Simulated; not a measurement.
System: hcp Hf. Method: HSE06 (plane waves, PAW).

The geometries come from r²SCAN and were not relaxed again under HSE06. A relaxed, unreconstructed slab of the (0001) face has 4 atoms (four layers), two equal faces of 8.858 Å² each and an energy of -62884.1442 eV. A bulk cell of 2 atoms with the same orientation and in-plane k mesh has -31443.1726 eV. Energies are extrapolated to zero smearing.

Numerical settings: plane-wave cutoff 500 eV, 12×12×1 k mesh (along the axes of the cell as run), Fermi–Dirac smearing 0.1 eV, scalar-relativistic PAW data made under PBE.

Worked out: γ = (E_slab − N E_bulk per atom)/2A = [-62884.1442 − 4 × (-31443.1726/2)]/(2 × 8.858) = 0.1242 eV/Å². With 16.022 J/m² per eV/Å² this is 1.99 J/m², or 1.10 eV per surface cell and face.

Note: exact exchange on metals is sensitive to the k mesh and can open a false gap; the run warned that its exchange threshold was loose for the stress.
